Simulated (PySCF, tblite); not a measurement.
## ammonia and acetonitrile

A gas-phase complex of ammonia and acetonitrile; neutral, singlet. The structure comes from a short search (6 tight-binding starts) and was relaxed by PBE0-D3(BJ)/def2-SVPD; another way of binding may lie lower. No frequency run checks that it is a minimum.

Parts: 1 = ammonia (N), atoms 1–4; 2 = acetonitrile (CC#N), atoms 5–10.

Coordinates in Å:
```
N1     -0.085   -0.104    0.142
H2      0.737   -0.507    0.588
H3      0.216    0.749   -0.321
H4     -0.376   -0.750   -0.586
C5     -1.009   -0.290    3.364
C6      0.362   -0.762    3.290
N7      1.454   -1.131    3.188
H8     -1.081    0.566    4.047
H9     -1.315    0.013    2.351
H10    -1.667   -1.091    3.725
```

| contact | kind (by geometry) | distance (Å) | angle (°) |
| --- | --- | --- | --- |
| H9···N1 | C–H hydrogen bond | 2.530 | 131 |

Interaction energies are complex less parts, with the parts frozen as they stand in it; counterpoise-corrected, in kcal/mol (PySCF).

Question: Give the interaction energy at each level run.

Answer: 
| level | interaction | superposition error removed |
| --- | --- | --- |
| wB97M-D3(BJ)/def2-TZVPD | -4.54 | -0.18 |
| PBE0-D3(BJ)/def2-TZVPD | -4.57 | -0.15 |

Question: What holds them together? Decompose the wB97M-D3(BJ)/def2-TZVPD energy: frozen parts, their antisymmetrised product, then relaxation.

Answer: electrostatic -5.9, Pauli repulsion +4.0, orbital relaxation -1.5, dispersion correction -1.3 kcal/mol, which sum to the value before the counterpoise correction; the Pauli term holds the exchange-correlation of the frozen density too. Of the attraction, 68 % is electrostatic, 18 % is orbital relaxation, 14 % is dispersion correction.

The parts were also relaxed and run alone, at the levels used for the complex: shieldings by PBE0/pcSseg-2; core levels by delta-SCF with SCAN, pcX-2 on the ionised atom and pcseg-1 elsewhere, spin-free X2C.

Question: How do these values change when the complex forms?

Answer: 
```json
{"property": "C5–H9 bond (Å)", "alone": "1.098", "in the complex": "1.100", "change": "+0.002"}
{"property": "shielding of H9 (ppm)", "alone": "29.53", "in the complex": "27.71", "change": "-1.82"}
{"property": "shielding of N1 (ppm)", "alone": "262.5", "in the complex": "259.5", "change": "-3.0"}
{"property": "shielding of C5 (ppm)", "alone": "183.4", "in the complex": "181.8", "change": "-1.7"}
{"property": "N1 1s core level (eV)", "alone": "405.54", "in the complex": "405.54", "change": "-0.01"}
{"property": "C5 1s core level (eV)", "alone": "292.80", "in the complex": "292.16", "change": "-0.64"}
{"property": "C6 1s core level (eV)", "alone": "292.66", "in the complex": "292.38", "change": "-0.27"}
```

The core-hole state of C6 is spin-contaminated (⟨S²⟩ 0.83 against 0.75 for a pure doublet), so that value and differences from it are less sure.
